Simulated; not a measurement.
The gradient vanishes at this geometry of CH2Cl2 (point group C2v).

```xyz
5

C      0.0736     0.1274     0.0000
Cl    -0.4166    -0.7217     1.4858
Cl    -0.4166    -0.7217    -1.4858
H      1.1639     0.2051     0.0000
H     -0.4042     1.1105     0.0000
```
Charge 0, spin multiplicity 1.

Question: A frequency calculation with PBE-D3(BJ)/def2-TZVP, restricted follows. What does it show?

Answer: Minimum. Vibrational wavenumbers (cm⁻¹): 272, 694, 708, 871, 1128, 1235, 1408, 3041, 3117. The finite-difference Hessian keeps the D3 coordination weights fixed.
